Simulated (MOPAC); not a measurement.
**AM1 run of C3H2O (SMILES O=c1cc1)**

Aim: the adiabatic ionisation energy of C3H2O at AM1, from 2 runs. 

The calculation is run with MOPAC 23.2.5.

4 further runs of the same task are left out: 4 set aside as unsound or not needed.

### Step 1. Starting point

C3H2O has 6 atoms, charge 0, and is taken as a singlet. As SMILES, `O=c1cc1`. All atoms were displaced at random from a relaxed shape. The run starts from this shape.

Bond lengths: O1–C2 1.192 Å, C2–C3 1.412 Å, C2–C4 1.411 Å, C3–C4 1.341 Å, C3–H5 1.107 Å, C4–H6 1.082 Å. Angles: O1–C2–C3 153.4°, O1–C2–C4 149.8°, C3–C2–C4 56.7°, C2–C3–C4 61.6°, C2–C4–C3 61.7°, C2–C3–H5 153.9°, C4–C3–H5 144.4°, C2–C4–H6 155.2°, C3–C4–H6 143.1°.

### Step 2. A geometry optimisation at AM1

File c3h2o.mop:

```
am1 gradients bonds disp gnorm=0.02 ef cycles=300 aux(precision=6) threads=1
optimise of C3H2O

O     -0.036712    -1.850575     0.856505
C      0.000307    -0.770810     0.353345
C      0.575377     0.216184    -0.476400
C     -0.594167     0.487351     0.121602
H      1.370280     0.628600    -1.126569
H     -1.336599     1.262972     0.258378
```

Started as:

```console
$ mopac c3h2o.mop
```

c3h2o.out:

```text
MOPAC v23.2.5
AM1 CALCULATION RESULTS
[...]
 *  GNORM      - EXIT WHEN GRADIENT NORM DROPS BELOW 0.020
[...]
           Empirical Formula: C3 H2 O  =     6 atoms
      MOLECULAR POINT GROUP   :   C2v
[...]
 CYCLE:     1 TIME:   0.000 TIME LEFT:  2.00D  GRAD.:   112.675 HEAT:  52.52100
[...]
 CYCLE:    26 TIME:   0.000 TIME LEFT:  2.00D  GRAD.:     0.055 HEAT:  49.54663
[...]
     SCF FIELD WAS ACHIEVED
[...]
                              SUM =         49.54663 KCAL/MOL = FINAL HEAT OF FORMATION
          TOTAL ENERGY            =       -728.52412 EV
          ELECTRONIC ENERGY       =      -1824.15832 EV
          CORE-CORE REPULSION     =       1095.63420 EV
          COSMO AREA              =         88.74 SQUARE ANGSTROMS
          COSMO VOLUME            =         71.26 CUBIC ANGSTROMS
          GRADIENT NORM           =          0.05451          =       0.02225 PER ATOM
          IONIZATION POTENTIAL    =         10.295436 EV
          HOMO LUMO ENERGIES (EV) =        -10.295  0.009
          NO. OF FILLED LEVELS    =         10
          MOLECULAR WEIGHT        =         54.0482         POINT GROUP:  C2v
[...]
                             CARTESIAN COORDINATES
   1    O       -0.024919025    -1.870807977     0.861434691
   2    C       -0.014551037    -0.770090380     0.350470551
   3    C        0.583947822     0.237633140    -0.481567343
   4    C       -0.591960924     0.524764036     0.114003334
   5    H        1.389487103     0.544137737    -1.120701062
   6    H       -1.388703471     1.222365728     0.286861212
           Empirical Formula: C3 H2 O  =     6 atoms
      MOLECULAR POINT GROUP   :   C2v
[...]
              NET ATOMIC CHARGES AND DIPOLE CONTRIBUTIONS
  ATOM NO.   TYPE          CHARGE      No. of ELECS.   s-Pop       p-Pop
    1          O          -0.260691        6.2607     1.90826     4.35243
    2          C           0.262512        3.7375     1.19077     2.54671
    3          C          -0.193386        4.1934     1.28289     2.91050
    4          C          -0.193489        4.1935     1.28289     2.91060
    5          H           0.192526        0.8075     0.80747
    6          H           0.192528        0.8075     0.80747
 DIPOLE           X         Y         Z       TOTAL
 POINT-CHG.     0.021     2.297    -1.066     2.532
 HYBRID         0.006     0.640    -0.297     0.705
 SUM            0.027     2.937    -1.363     3.238
[...]
 * JOB ENDED NORMALLY *
[...]
```

Wall time 0.06 s (1 thread of Arm Neoverse N1, shared host).

Step by step:

```
step  energy from the first frame kept (eV)  largest force (eV/Å)
   0                                 0.0000                2.9000
   2                                -0.1028                0.9871
   4                                -0.1110                0.2514
   6                                -0.1220                0.3235
   8                                -0.1282                0.1363
  10                                -0.1290                0.0182
  12                                -0.1290                0.0038
  14                                -0.1290                0.0022
  16                                -0.1290                0.0015
  18                                -0.1290                0.0017
  20                                -0.1290                0.0017
  22                                -0.1290                0.0018
  24                                -0.1290                0.0019
  25                                -0.1290                0.0017
```

After the run. Bond lengths: O1–C2 1.214 Å, C2–C3 1.437 Å, C2–C4 1.437 Å, C3–C4 1.349 Å, C3–H5 1.073 Å, C4–H6 1.073 Å. Angles: O1–C2–C3 152.0°, O1–C2–C4 152.0°, C3–C2–C4 56.0°, C2–C3–C4 62.0°, C2–C4–C3 62.0°, C2–C3–H5 149.1°, C4–C3–H5 148.9°, C2–C4–H6 149.0°, C3–C4–H6 149.0°.

### Step 3. The doublet cation: a structure relaxation at AM1

File calc.mop:

```
AM1 UHF CYCLES=300 CHARGE=1 DISP GNORM=0.05 AUX(PRECISION=6) THREADS=1
C3H2O, AM1

O     -0.024919 1    -1.870808 1     0.861435 1
C     -0.014551 1    -0.770090 1     0.350471 1
C      0.583948 1     0.237633 1    -0.481567 1
C     -0.591961 1     0.524764 1     0.114003 1
H      1.389487 1     0.544138 1    -1.120701 1
H     -1.388703 1     1.222366 1     0.286861 1
```

Started as:

```console
$ mopac calc.mop
```

calc.out:

```text
MOPAC v23.2.5
AM1 CALCULATION RESULTS
[...]
 *  GNORM      - EXIT WHEN GRADIENT NORM DROPS BELOW 0.050
[...]
           Empirical Formula: C3 H2 O  =     6 atoms
      MOLECULAR POINT GROUP   :   C2v
[...]
 CYCLE:     1 TIME:   0.000 TIME LEFT:  2.00D  GRAD.:    55.106 HEAT:  274.8511
[...]
 CYCLE:    25 TIME:   0.000 TIME LEFT:  2.00D  GRAD.:     0.052 HEAT:  271.9302
[...]
     SCF FIELD WAS ACHIEVED
[...]
                              SUM =        271.93024 KCAL/MOL = FINAL HEAT OF FORMATION
          TOTAL ENERGY            =       -718.88066 EV
          ELECTRONIC ENERGY       =      -1808.63474 EV
          CORE-CORE REPULSION     =       1089.75409 EV
          COSMO AREA              =         89.37 SQUARE ANGSTROMS
          COSMO VOLUME            =         71.85 CUBIC ANGSTROMS
          GRADIENT NORM           =          0.05185          =       0.02117 PER ATOM
          IONIZATION POTENTIAL    =         17.952511 EV
          ALPHA SOMO LUMO (EV)    =        -17.953 -6.660
          BETA  SOMO LUMO (EV)    =        -18.241 -8.977
          NO. OF ALPHA ELECTRONS  =         10
          NO. OF BETA  ELECTRONS  =          9
          MOLECULAR WEIGHT        =         54.0482         POINT GROUP:  C2v
[...]
                             CARTESIAN COORDINATES
   1    O       -0.024899709    -1.872735439     0.862521472
   2    C       -0.014603655    -0.783744483     0.356759687
   3    C        0.574742426     0.275008643    -0.493235480
   4    C       -0.582197384     0.557607647     0.092962808
   5    H        1.455896007     0.433781973    -1.111766836
   6    H       -1.456933502     1.145135121     0.364802001
           Empirical Formula: C3 H2 O  =     6 atoms
      MOLECULAR POINT GROUP   :   C2v
[...]
              NET ATOMIC CHARGES AND DIPOLE CONTRIBUTIONS
  ATOM NO.   TYPE          CHARGE      No. of ELECS.   s-Pop       p-Pop
    1          O           0.151675        5.8483     1.90703     3.94130
    2          C           0.142857        3.8571     1.24431     2.61284
    3          C           0.055483        3.9445     1.29489     2.64962
    4          C           0.055395        3.9446     1.29495     2.64965
    5          H           0.297296        0.7027     0.70270
    6          H           0.297295        0.7027     0.70271
 DIPOLE           X         Y         Z       TOTAL
 POINT-CHG.     0.028     3.043    -1.413     3.356
 HYBRID        -0.002    -0.242     0.112     0.267
 SUM            0.025     2.801    -1.301     3.088
[...]
                    (S**2)  =    0.777316
[...]
 * JOB ENDED NORMALLY *
[...]
```

Wall time 0.08 s (1 thread of Arm Neoverse N1, shared host).

The path in brief:

```
step  energy from the first frame kept (eV)  largest force (eV/Å)
   0                                 0.0000                1.2348
   1                                -0.0660                0.7301
   2                                -0.0740                0.7122
   3                                -0.0862                0.3824
   4                                -0.0916                1.3672
   5                                -0.1148                0.4723
   6                                -0.1241                0.2674
   7                                -0.1257                0.2303
   8                                -0.1266                0.0265
   9                                -0.1266                0.0192
  10                                -0.1266                0.0171
  11                                -0.1267                0.0088
  12                                -0.1267                0.0063
  13                                -0.1267                0.0014
  14                                -0.1267                0.0017
  15                                -0.1267                0.0017
  16                                -0.1267                0.0021
  17                                -0.1267                0.0016
  18                                -0.1267                0.0017
  19                                -0.1267                0.0017
  20                                -0.1267                0.0018
  21                                -0.1267                0.0016
  22                                -0.1267                0.0021
  23                                -0.1267                0.0016
  24                                -0.1267                0.0018
```

After the run. Bond lengths: O1–C2 1.201 Å, C2–C3 1.480 Å, C2–C4 1.480 Å, C3–C4 1.327 Å, C3–H5 1.088 Å, C4–H6 1.088 Å. Angles: O1–C2–C3 153.4°, O1–C2–C4 153.3°, C3–C2–C4 53.3°, C2–C3–C4 63.4°, C2–C4–C3 63.4°, C2–C3–H5 138.9°, C4–C3–H5 157.8°, C2–C4–H6 138.8°, C3–C4–H6 157.8°.

### Step 4. Results

At AM1:

| quantity | value |
| --- | --- |
| run 1, AM1: total energy at the end | -26.77277 Eh |
| run 1, AM1: dipole moment | 3.24 D |
| run 1, AM1: HOMO energy | -10.29 eV |
| run 1, AM1: LUMO energy | 0.01 eV |
| run 1, AM1: HOMO–LUMO gap | 10.30 eV |
| run 1, AM1: heat of formation | 49.5 kcal/mol |
| doublet cation: total energy at the end | -26.41838 Eh |
| doublet cation: HOMO energy (over α and β) | -17.95 eV |
| doublet cation: LUMO energy (over α and β) | -8.98 eV |
| doublet cation: heat of formation | 271.9 kcal/mol |
| doublet cation: ⟨S²⟩ | 0.777 |
| adiabatic ionisation energy (to the doublet cation, no zero-point term) | 9.643 eV |

In words: The adiabatic ionisation energy (to the doublet cation, no zero-point term) is 9.64 eV (222 kcal/mol). The optimisation (run 1, AM1) took 25 steps and changed the energy by -0.129 eV. The optimisation (doublet cation) took 24 steps and changed the energy by -0.127 eV.
